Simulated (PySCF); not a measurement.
# CAM-B3LYP/6-31G(d) (spherical functions) run of [NO2]+ (SMILES O=[N+]=O)

What is the vertical ionisation energy of [NO2]+ at CAM-B3LYP/6-31G* (spherical functions)? Input form: a Python script.

Program for the calculation: PySCF 2.14.0.

## Step 1: The system as given

The species is [NO2]+ (3 atoms), meant as a singlet with charge +1. As SMILES, `O=[N+]=O`. The shape is that of a PBE0-D4/def2-TZVP optimisation.

Bond lengths: O1–N2 1.110 Å, N2–O3 1.110 Å. Angles: O1–N2–O3 180.0°.

## Step 2: A single-point energy at CAM-B3LYP/6-31G(d) (spherical functions)

run.py reads:

```python
from pyscf import gto, dft

mol = gto.M(
    atom='''
O     -1.082775     1.751814    -0.396049
N     -0.000019    -0.000019     0.000000
O      1.082794    -1.751795     0.396049
''',
    spin=0,
    max_memory=1860,
    charge=1,
    verbose=3,
    basis='6-31g*',
    unit='bohr',
)

mf = dft.RKS(mol, xc='cam-b3lyp')
mf.grids.level = 4
mf.conv_tol = 1e-10
mf.kernel()
if not mf.converged:
    mf = mf.newton().run(mf.mo_coeff, mf.mo_occ)

energy = mf.e_tot
print('E(%s) = %.9f' % ('CAM-B3LYP', energy))
```

Started as:

```bash
$ OMP_NUM_THREADS=1 python run.py
```

Log:

```text
converged SCF energy = -204.634446318687
E(CAM-B3LYP) = -204.634446319
```

It took 4.5 s on 1 thread of Arm Neoverse V1, shared host; peak memory 0.23 GiB.

## Step 3: Doublet [NO2]2+, same level

input.xyz reads:

```xyz
3
NO2
O     -0.572980     0.927020    -0.209580
N     -0.000010    -0.000010     0.000000
O      0.572990    -0.927010     0.209580
```

input.py reads:

```python
from pyscf import gto, dft

molecule = gto.M(
    atom='input.xyz',
    basis='6-31g*',
    spin=1,
    verbose=3,
    max_memory=1860,
    charge=2,
)

mf = dft.UKS(molecule, xc='cam-b3lyp')
mf.conv_tol = 1e-10
mf.grids.level = 4
mf.kernel()
if not mf.converged:
    mf = mf.newton().run(mf.mo_coeff, mf.mo_occ)

e_tot = mf.e_tot
print('E(%s) = %.9f' % ('CAM-B3LYP', e_tot))
```

Started as:

```bash
$ OMP_NUM_THREADS=1 python input.py
```

Log:

```text
converged SCF energy = -203.72464567594  <S^2> = 0.79218195  2S+1 = 2.0417463
E(CAM-B3LYP) = -203.724645676
```

Wall time 7.8 s (1 thread of Arm Neoverse V1, shared host); peak memory 0.24 GiB.

## Step 4: What came out

Level: CAM-B3LYP/6-31G* (spherical functions).

| quantity | value |
| --- | --- |
| singlet [NO2]+: total energy | -204.63445 Eh |
| singlet [NO2]+: HOMO energy | -22.61 eV |
| singlet [NO2]+: LUMO energy | -9.58 eV |
| singlet [NO2]+: HOMO–LUMO gap | 13.03 eV |
| doublet [NO2]2+: total energy | -203.72465 Eh |
| doublet [NO2]2+: HOMO energy (highest over α and β) | -33.44 eV |
| doublet [NO2]2+: LUMO energy (lowest over α and β) | -26.87 eV |
| doublet [NO2]2+: ⟨S²⟩ | 0.792 |
| vertical ionisation energy (to the doublet dication) | 24.757 eV |

The vertical ionisation energy comes to 24.76 eV (571 kcal/mol). −ε(HOMO) before ionisation, 22.61 eV, is 2.15 eV below this ionisation energy. Mulliken charges (singlet [NO2]+) run from -0.02 on O1 to +1.03 on N2. Mulliken charges (doublet [NO2]2+) run from +0.36 on O1 to +1.28 on N2.
